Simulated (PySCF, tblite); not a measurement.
# C6H10: protonation, NMR shifts, part 2 of 4

tblite 0.8.0 and PySCF 2.14.0. Atoms count from 0. Earlier steps stand in the parts before.

## (9) Single point (C6H11+, C=CC[C+](C)C, multiplicity 1): B3LYP-D3(BJ)/def2-TZVP

Geometry: PBE0-D3(BJ)/def2-SVP.

Job settings and geometry (Å):

```
{"job": {"kind": "sp", "xc": "B3LYP", "basis": "def2-TZVP", "d3": "d3bj", "grid": 2}, "charge": 1, "multiplicity": 1}
C      1.918718    -0.655100     0.677667
C      1.386768     0.405228     0.043791
C      0.466120     0.304767    -1.182133
C     -0.600455     0.162381    -0.209754
C     -1.236881     1.355962     0.383176
C     -1.172316    -1.163706     0.098133
H      1.693143    -1.687237     0.393283
H      2.628891    -0.511649     1.497362
H      1.606499     1.418688     0.391516
H      0.668025    -0.573395    -1.804889
H      0.479203     1.244355    -1.746843
H     -2.228900     1.435170    -0.105043
H     -0.698004     2.290277     0.184734
H     -2.103770    -1.208206    -0.501947
H     -1.471875    -1.271839     1.149371
H     -0.548872    -2.004050    -0.227870
H     -1.435875     1.235577     1.457882
```

Standard output:

```text
coarse grid: 13336 points
cycle   1  E = -235.0258024075  dE =  6.854e-01  |g| = 4.389e-01  |ddm| = 2.865e+00
cycle   2  E = -234.9801359198  dE =  4.567e-02  |g| = 6.114e-01  |ddm| = 9.162e-01
cycle   3  E = -235.0664977674  dE = -8.636e-02  |g| = 1.349e-01  |ddm| = 4.610e-01
cycle   4  E = -235.0711478862  dE = -4.650e-03  |g| = 4.348e-02  |ddm| = 1.301e-01
cycle   5  E = -235.0716232522  dE = -4.754e-04  |g| = 1.392e-02  |ddm| = 3.576e-02
cycle   6  E = -235.0716680632  dE = -4.481e-05  |g| = 3.660e-03  |ddm| = 1.060e-02
cycle   7  E = -235.0716712327  dE = -3.170e-06  |g| = 6.618e-04  |ddm| = 3.238e-03
final grid: 126344 points
cycle   8  E = -235.0621483397  dE = -8.106e-05  |g| = 6.392e-03  |ddm| = 9.823e-02
cycle   9  E = -235.0621468733  dE =  1.466e-06  |g| = 6.746e-03  |ddm| = 9.267e-03
cycle  10  E = -235.0621581843  dE = -1.131e-05  |g| = 5.122e-04  |ddm| = 4.913e-03
cycle  11  E = -235.0621582116  dE = -2.733e-08  |g| = 4.000e-04  |ddm| = 7.754e-04
cycle  12  E = -235.0621582497  dE = -3.812e-08  |g| = 9.326e-05  |ddm| = 2.928e-04
cycle  13  E = -235.0621582519  dE = -2.170e-09  |g| = 3.052e-05  |ddm| = 1.082e-04
converged SCF energy = -235.0621582519
```

Wall time 37 s (1 thread of AMD EPYC, shared host); peak memory 0.74 GiB.

## (10) Single point (C₆H₁₀): B3LYP-D3(BJ)/def2-TZVP in diethylether

Geometry: PBE0-D3(BJ)/def2-SVP.

Job settings and geometry (Å):

```
{"job": {"kind": "sp", "xc": "B3LYP", "basis": "def2-TZVP", "d3": "d3bj", "grid": 2, "solvent": "diethylether"}, "charge": 0, "multiplicity": 1}
C      2.353966    -0.897012     0.333754
C      1.507375     0.133301     0.333663
C      0.494513     0.427224    -0.734338
C     -0.923205     0.402563    -0.210994
C     -1.669552     1.511531    -0.162920
C     -1.424406    -0.930031     0.256330
H      2.368611    -1.623102    -0.485942
H      3.067326    -1.051414     1.147464
H      1.519246     0.836476     1.176170
H      0.601609    -0.310494    -1.548970
H      0.698824     1.421113    -1.166137
H     -2.692987     1.494592     0.222179
H     -1.282465     2.473446    -0.511013
H     -1.406850    -1.662896    -0.568327
H     -2.451046    -0.869341     0.642637
H     -0.773860    -1.338460     1.046847
```

Standard output:

```text
final grid: 120968 points
cycle   1  E = -234.7347445494  dE = -1.012e-04  |g| = 9.360e-03  |ddm| = 1.057e-01
cycle   2  E = -234.7347296683  dE =  1.488e-05  |g| = 1.237e-02  |ddm| = 1.710e-02
cycle   3  E = -234.7347671897  dE = -3.752e-05  |g| = 2.316e-03  |ddm| = 8.477e-03
cycle   4  E = -234.7347685441  dE = -1.354e-06  |g| = 3.287e-04  |ddm| = 1.873e-03
cycle   5  E = -234.7347685743  dE = -3.017e-08  |g| = 1.291e-04  |ddm| = 5.977e-04
cycle   6  E = -234.7347685776  dE = -3.325e-09  |g| = 5.971e-05  |ddm| = 1.583e-04
converged SCF energy = -234.7347685776
```

It took 24 s on 1 thread of AMD EPYC, shared host; peak memory 0.85 GiB.

## (11) Single point (C₆H₁₁+, C=CC[C+](C)C, multiplicity 1): B3LYP-D3(BJ)/def2-TZVP in diethylether

Geometry: PBE0-D3(BJ)/def2-SVP.

Job settings and geometry (Å):

```
{"job": {"kind": "sp", "xc": "B3LYP", "basis": "def2-TZVP", "d3": "d3bj", "grid": 2, "solvent": "diethylether"}, "charge": 1, "multiplicity": 1}
C      1.918718    -0.655100     0.677667
C      1.386768     0.405228     0.043791
C      0.466120     0.304767    -1.182133
C     -0.600455     0.162381    -0.209754
C     -1.236881     1.355962     0.383176
C     -1.172316    -1.163706     0.098133
H      1.693143    -1.687237     0.393283
H      2.628891    -0.511649     1.497362
H      1.606499     1.418688     0.391516
H      0.668025    -0.573395    -1.804889
H      0.479203     1.244355    -1.746843
H     -2.228900     1.435170    -0.105043
H     -0.698004     2.290277     0.184734
H     -2.103770    -1.208206    -0.501947
H     -1.471875    -1.271839     1.149371
H     -0.548872    -2.004050    -0.227870
H     -1.435875     1.235577     1.457882
```

Standard output:

```text
final grid: 126344 points
cycle   1  E = -235.1291909285  dE = -1.477e-04  |g| = 2.379e-02  |ddm| = 2.476e-01
cycle   2  E = -235.1288478079  dE =  3.431e-04  |g| = 4.298e-02  |ddm| = 4.564e-02
cycle   3  E = -235.1293487031  dE = -5.009e-04  |g| = 2.924e-03  |ddm| = 2.870e-02
cycle   4  E = -235.1293505746  dE = -1.872e-06  |g| = 1.054e-03  |ddm| = 3.038e-03
cycle   5  E = -235.1293508432  dE = -2.686e-07  |g| = 2.285e-04  |ddm| = 7.975e-04
cycle   6  E = -235.1293508541  dE = -1.092e-08  |g| = 8.944e-05  |ddm| = 2.134e-04
cycle   7  E = -235.1293508562  dE = -2.119e-09  |g| = 1.550e-05  |ddm| = 9.022e-05
converged SCF energy = -235.1293508562
```

Run time: 30 s. Hardware: 1 thread of AMD EPYC, shared host; peak memory 0.9 GiB.

## (12) Relaxing the molecule with GFN2-xTB


Job settings and geometry (Å):

```
{"job": {"kind": "relax", "xc": "GFN2-xTB", "basis": "xTB"}, "charge": 1, "multiplicity": 1}
C      2.370200    -0.903100     0.328500
C      1.496600     0.142000     0.310600
C      0.512000     0.419600    -0.731100
C     -0.925700     0.417200    -0.231600
C     -1.672800     1.507700    -0.151600
C     -1.435400    -0.931800     0.247600
H      2.369000    -1.617300    -0.496900
H      3.078800    -1.042400     1.152500
H      1.528300     0.829600     1.174900
H      0.592300    -0.313200    -1.543700
H      0.691900     1.417100    -1.173000
H     -2.701400     1.487900     0.222100
H     -1.293600     2.475800    -0.494400
H     -1.399400    -1.664800    -0.577200
H     -2.458500    -0.852400     0.643100
H     -0.780200    -1.336600     1.067800
H      3.041800    -0.254200    -0.160100
```

Standard output:

```text
step      E/eV     max force
  0    -487.18114    3.157
  1    -487.46039    1.927
  2    -487.64296    1.691
  3    -487.82036    0.852
  4    -487.87448    0.711
  5    -487.92762    0.515
  6    -487.94194    0.479
  7    -487.95639    0.466
  8    -487.97323    0.414
  9    -487.98720    0.362
 10    -488.00302    0.356
 11    -488.01304    0.298
 12    -488.01841    0.139
 13    -488.02059    0.123
 14    -488.02190    0.089
 15    -488.02276    0.122
 16    -488.02377    0.121
 17    -488.02504    0.128
 18    -488.02633    0.097
 19    -488.02738    0.092
 20    -488.02836    0.106
 21    -488.02970    0.136
 22    -488.03174    0.181
 23    -488.03461    0.216
 24    -488.03837    0.219
 25    -488.04334    0.193
 26    -488.04952    0.276
 27    -488.05585    0.269
 28    -488.06044    0.177
 29    -488.06338    0.137
 30    -488.06582    0.217
 31    -488.06895    0.326
 32    -488.07308    0.262
 33    -488.08137    0.165
 34    -488.08496    0.182
 35    -488.09209    0.236
 36    -488.09954    0.243
 37    -488.10564    0.244
 38    -488.11298    0.508
 39    -488.12091    0.286
 40    -488.13665    0.246
 41    -488.14505    0.285
 42    -488.16375    0.406
 43    -488.18443    0.556
 44    -488.19901    0.650
 45    -488.23733    0.379
 46    -488.27642    0.444
 47    -488.27120    0.672
 48    -488.32681    0.625
 49    -488.35083    0.495
 50    -488.40832    0.394
 51    -488.42557    0.305
 52    -488.44760    0.231
 53    -488.45348    0.208
 54    -488.45953    0.180
 55    -488.46612    0.166
 56    -488.47018    0.152
 57    -488.47428    0.151
 58    -488.47757    0.150
 59    -488.48021    0.111
 60    -488.48197    0.092
 61    -488.48350    0.099
 62    -488.48529    0.115
 63    -488.48757    0.133
 64    -488.49053    0.140
 65    -488.49443    0.177
 66    -488.49914    0.178
 67    -488.50378    0.155
 68    -488.50759    0.136
 69    -488.51089    0.142
 70    -488.51416    0.123
 71    -488.51727    0.137
 72    -488.51965    0.103
 73    -488.52127    0.101
 74    -488.52259    0.116
 75    -488.52403    0.091
 76    -488.52535    0.114
 77    -488.52646    0.109
 78    -488.52728    0.071
 79    -488.52800    0.057
 80    -488.52850    0.055
 81    -488.52903    0.042
 82    -488.52930    0.034
 83    -488.52954    0.037
 84    -488.52979    0.039
 85    -488.53005    0.041
 86    -488.53030    0.036
 87    -488.53050    0.029
 88    -488.53066    0.028
 89    -488.53079    0.027
 90    -488.53089    0.027
 91    -488.53096    0.015
 92    -488.53099    0.017
 93    -488.53101    0.016
 94    -488.53103    0.014
 95    -488.53107    0.020
 96    -488.53114    0.022
 97    -488.53122    0.021
 98    -488.53131    0.023
 99    -488.53141    0.024
100    -488.53154    0.033
101    -488.53177    0.045
102    -488.53217    0.047
103    -488.53264    0.044
104    -488.53303    0.039
105    -488.53324    0.035
106    -488.53341    0.031
107    -488.53352    0.028
108    -488.53364    0.025
109    -488.53373    0.021
110    -488.53379    0.013
111    -488.53382    0.016
112    -488.53385    0.018
113    -488.53389    0.021
114    -488.53397    0.029
115    -488.53408    0.030
116    -488.53421    0.028
117    -488.53431    0.022
118    -488.53440    0.022
119    -488.53448    0.023
120    -488.53454    0.024
121    -488.53462    0.019
122    -488.53471    0.021
123    -488.53480    0.021
124    -488.53495    0.026
125    -488.53510    0.025
126    -488.53521    0.022
127    -488.53528    0.023
128    -488.53532    0.019
129    -488.53537    0.018
130    -488.53542    0.018
131    -488.53547    0.022
132    -488.53551    0.016
133    -488.53555    0.024
134    -488.53561    0.015
135    -488.53568    0.011
136    -488.53570    0.011
137    -488.53573    0.013
138    -488.53575    0.011
139    -488.53577    0.017
140    -488.53580    0.009
```

Step by step: (not every step is listed)

| step | energy from step 0 (eV) | largest force (eV/Å) |
| --- | --- | --- |
| 0 | 0.0000 | 3.1575 |
| 1 | -0.2792 | 1.9273 |
| 2 | -0.4618 | 1.6913 |
| 3 | -0.6392 | 0.8518 |
| 4 | -0.6933 | 0.7107 |
| 5 | -0.7465 | 0.5147 |
| 6 | -0.7608 | 0.4789 |
| 7 | -0.7752 | 0.4664 |
| 8 | -0.7921 | 0.4137 |
| 20 | -0.8472 | 0.1056 |
| 32 | -0.8919 | 0.2619 |
| 44 | -1.0179 | 0.6504 |
| 56 | -1.2890 | 0.1516 |
| 68 | -1.3264 | 0.1361 |
| 80 | -1.3474 | 0.0547 |
| 92 | -1.3498 | 0.0166 |
| 104 | -1.3519 | 0.0391 |
| 116 | -1.3531 | 0.0276 |
| 128 | -1.3542 | 0.0190 |
| 135 | -1.3545 | 0.0109 |
| 136 | -1.3546 | 0.0111 |
| 137 | -1.3546 | 0.0126 |
| 138 | -1.3546 | 0.0111 |
| 139 | -1.3546 | 0.0175 |
| 140 | -1.3547 | 0.0095 |

Distances of close pairs at the start and the end, largest changes first:

| bond | before (Å) | after (Å) | change (Å) |
| --- | --- | --- | --- |
| C1–C3 | 2.497 | 1.743 | -0.755 |
| C0–C1 | 1.362 | 1.473 | +0.111 |
| C0–H16 | 1.054 | 1.095 | +0.041 |
| C2–C3 | 1.522 | 1.560 | +0.038 |
| C5–H15 | 1.125 | 1.088 | -0.037 |
| C3–C4 | 1.324 | 1.356 | +0.032 |
| C2–H10 | 1.106 | 1.082 | -0.024 |
| C3–C5 | 1.520 | 1.497 | -0.022 |

The final coordinates are the input of the step that follows.

## (13) Vibrational analysis with GFN2-xTB

Job settings and geometry (Å):

```
{"job": {"kind": "ir", "xc": "GFN2-xTB", "basis": "xTB"}, "charge": 1, "multiplicity": 1}
C      1.919422    -0.644336     0.464572
C      1.178672     0.495403    -0.102455
C      0.436142     0.472614    -1.333507
C     -0.548956     0.269456    -0.141589
C     -1.103956     1.353692     0.453936
C     -1.093950    -1.105993     0.088335
H      1.670099    -1.596599     0.006377
H      1.808017    -0.710481     1.546535
H      1.433121     1.460169     0.321417
H      0.497747    -0.405855    -1.963073
H      0.299345     1.396045    -1.880620
H     -1.943643     1.248658     1.125554
H     -0.754212     2.359749     0.282916
H     -0.530008    -1.870571    -0.435533
H     -2.119356    -1.145582    -0.277241
H     -1.115009    -1.351375     1.148602
H      2.980189    -0.443815     0.283237
```

Standard output:

```text
mode    cm-1     km/mol
  1      60.3      0.15
  2     132.5      3.32
  3     187.1      4.39
  4     250.7      2.44
  5     326.4      3.05
  6     384.7      2.65
  7     415.5     44.20
  8     430.7      1.67
  9     448.5     73.60
 10     602.0      4.17
 11     734.4      3.49
 12     873.2     11.48
 13     914.0     41.77
 14     927.7     31.00
 15     941.2      5.42
 16     949.1     42.72
 17     986.3     18.66
 18    1010.0     15.41
 19    1024.0      1.06
 20    1036.5      6.99
 21    1092.6     30.72
 22    1152.9     17.66
 23    1185.6      9.79
 24    1245.1      3.56
 25    1353.0     13.22
 26    1363.3      6.96
 27    1368.2    119.00
 28    1402.6     40.05
 29    1411.0     13.69
 30    1438.0     17.78
 31    1456.3      9.71
 32    1461.9     25.37
 33    1469.0     27.79
 34    1565.7     34.86
 35    2965.8     24.21
 36    3024.4      4.66
 37    3030.5      0.54
 38    3037.3      3.73
 39    3042.1      0.87
 40    3069.7      5.17
 41    3070.7      1.77
 42    3078.9      2.06
 43    3083.3     23.54
 44    3091.2      0.36
 45    3117.6      2.02
ZPE 390.050  H(298)-E 412.836  G(298)-E 309.374 kJ/mol  S 347.01 J/(mol K)
```

The strongest bands and the atoms that carry them (share of the mass-weighted mode):

| cm⁻¹ | km/mol | atoms |
| --- | --- | --- |
| 416 | 44.2 | C3 36 %, C1 14 %, C0 11 % |
| 448 | 73.6 | C1 34 %, C3 18 %, C2 17 % |
| 914 | 41.8 | H12 14 %, C0 13 %, C5 13 %, H16 11 % |
| 928 | 31.0 | H10 19 %, H9 16 %, H12 13 %, H11 13 % |
| 949 | 42.7 | H16 17 %, H9 14 %, H6 14 % |
| 1368 | 119.0 | H7 34 %, H16 32 %, C0 13 % |
| 1403 | 40.0 | H14 22 %, H15 16 %, H6 16 %, H16 15 % |
| 1566 | 34.9 | C3 49 %, C4 37 % |

## (14) Relaxing the molecule at PBE0-D3(BJ)/def2-SVP

This step treats C6H11+, `[CH2+][C@@]1(C)C[C@@H]1C`.

Settings changed since step 13:

```diff
@@ -1,2 +1,2 @@
-{"job": {"kind": "ir", "xc": "GFN2-xTB", "basis": "xTB"}, "charge": 1, "multiplicity": 1}
+{"job": {"xc": "PBE0", "basis": "def2-SVP", "d3": "d3bj", "grid": 1, "kind": "geom"}, "charge": 1, "multiplicity": 1}
 C      1.919422    -0.644336     0.464572
```

Standard output:

```text
step   0  E = -234.48944395  max force = 0.010329
step   1  E = -234.49237936  max force = 0.004096
step   2  E = -234.49282100  max force = 0.001948
step   3  E = -234.49321063  max force = 0.002615
step   4  E = -234.49357676  max force = 0.003039
step   5  E = -234.49410225  max force = 0.006855
step   6  E = -234.48397921  max force = 0.040721
step   7  E = -234.49433536  max force = 0.012800
step   8  E = -234.49369372  max force = 0.015978
step   9  E = -234.49582209  max force = 0.007085
step  10  E = -234.49696601  max force = 0.010113
step  11  E = -234.49800298  max force = 0.006126
step  12  E = -234.49847645  max force = 0.008154
step  13  E = -234.49868322  max force = 0.005502
step  14  E = -234.49872452  max force = 0.007034
step  15  E = -234.49911141  max force = 0.003570
step  16  E = -234.49912626  max force = 0.002962
step  17  E = -234.49923315  max force = 0.001674
step  18  E = -234.49924467  max force = 0.000877
step  19  E = -234.49926824  max force = 0.000698
step  20  E = -234.49928569  max force = 0.000561
step  21  E = -234.49929164  max force = 0.000203
optimisation converged
```

It took 4.8 min on 1 thread of AMD EPYC, shared host; peak memory 0.59 GiB.

Along the way: (the energy doesn't fall at every step)

| step | energy from step 0 (eV) | largest force component (eV/Å) |
| --- | --- | --- |
| 0 | 0.0000 | 0.5311 |
| 1 | -0.0799 | 0.2106 |
| 2 | -0.0919 | 0.1002 |
| 3 | -0.1025 | 0.1345 |
| 4 | -0.1125 | 0.1563 |
| 5 | -0.1268 | 0.3525 |
| 6 | 0.1487 | 2.0940 |
| 7 | -0.1331 | 0.6582 |
| 8 | -0.1156 | 0.8216 |
| 9 | -0.1736 | 0.3643 |
| 10 | -0.2047 | 0.5200 |
| 11 | -0.2329 | 0.3150 |
| 12 | -0.2458 | 0.4193 |
| 13 | -0.2514 | 0.2829 |
| 14 | -0.2525 | 0.3617 |
| 15 | -0.2631 | 0.1836 |
| 16 | -0.2635 | 0.1523 |
| 17 | -0.2664 | 0.0861 |
| 18 | -0.2667 | 0.0451 |
| 19 | -0.2673 | 0.0359 |
| 20 | -0.2678 | 0.0288 |
| 21 | -0.2680 | 0.0104 |

Distances of close pairs at the start and the end, largest changes first:

| bond | before (Å) | after (Å) | change (Å) |
| --- | --- | --- | --- |
| C1–C4 | 2.501 | 1.632 | -0.870 |
| C1–C2 | 1.438 | 1.632 | +0.195 |
| C2–C3 | 1.560 | 1.434 | -0.126 |
| C3–C4 | 1.356 | 1.434 | +0.078 |
| C0–C1 | 1.473 | 1.506 | +0.033 |
| C3–C5 | 1.497 | 1.475 | -0.022 |
| C5–H14 | 1.089 | 1.108 | +0.018 |
| C4–H12 | 1.079 | 1.094 | +0.015 |

The final coordinates are the input of the step that follows.

| at the end point | value |
| --- | --- |
| point group (found at 0.08 Å tolerance) | Cs |
| rotational constants (GHz, main isotopes) | 4.658, 3.342, 3.071 |

## (15) Single point (C₆H₁₁+, multiplicity 1): B3LYP-D3(BJ)/def2-TZVP

Geometry: PBE0-D3(BJ)/def2-SVP.

Job settings and geometry (Å):

```
{"job": {"kind": "sp", "xc": "B3LYP", "basis": "def2-TZVP", "d3": "d3bj", "grid": 2}, "charge": 1, "multiplicity": 1}
C      1.603970    -0.483255     0.929863
C      0.879021     0.632740     0.224975
C      0.493184     0.569633    -1.359913
C     -0.612412     0.176810    -0.535855
C     -0.652030     1.061454     0.592031
C     -1.135898    -1.201754    -0.494954
H      1.095881    -1.453915     0.858055
H      1.717387    -0.234881     1.994444
H      1.400620     1.594681     0.288567
H      0.949939    -0.194513    -1.996278
H      0.541931     1.587623    -1.756553
H     -1.110020     0.690456     1.514001
H     -0.743819     2.139853     0.434813
H     -0.496756    -1.925277    -1.017355
H     -2.084943    -1.140228    -1.063133
H     -1.390108    -1.540362     0.517794
H      2.611132    -0.593599     0.504114
```

Standard output:

```text
coarse grid: 13336 points
cycle   1  E = -235.0248931343  dE =  8.717e-01  |g| = 3.973e-01  |ddm| = 2.876e+00
cycle   2  E = -235.0164910347  dE =  8.402e-03  |g| = 4.436e-01  |ddm| = 8.554e-01
cycle   3  E = -235.0610337570  dE = -4.454e-02  |g| = 4.752e-02  |ddm| = 2.850e-01
cycle   4  E = -235.0613736258  dE = -3.399e-04  |g| = 2.737e-02  |ddm| = 5.636e-02
cycle   5  E = -235.0615629869  dE = -1.894e-04  |g| = 4.421e-03  |ddm| = 2.363e-02
cycle   6  E = -235.0615673322  dE = -4.345e-06  |g| = 1.186e-03  |ddm| = 4.776e-03
final grid: 126344 points
cycle   7  E = -235.0514146121  dE = -9.349e-05  |g| = 6.329e-03  |ddm| = 1.112e-01
cycle   8  E = -235.0514113688  dE =  3.243e-06  |g| = 7.226e-03  |ddm| = 1.025e-02
cycle   9  E = -235.0514244697  dE = -1.310e-05  |g| = 7.924e-04  |ddm| = 5.646e-03
cycle  10  E = -235.0514245950  dE = -1.253e-07  |g| = 3.400e-04  |ddm| = 8.234e-04
cycle  11  E = -235.0514246206  dE = -2.558e-08  |g| = 7.138e-05  |ddm| = 2.477e-04
cycle  12  E = -235.0514246217  dE = -1.094e-09  |g| = 2.542e-05  |ddm| = 8.038e-05
converged SCF energy = -235.0514246217
```

Wall time 28 s (1 thread of AMD EPYC, shared host); peak memory 0.72 GiB.

(Part 2 of 4 ends here.)
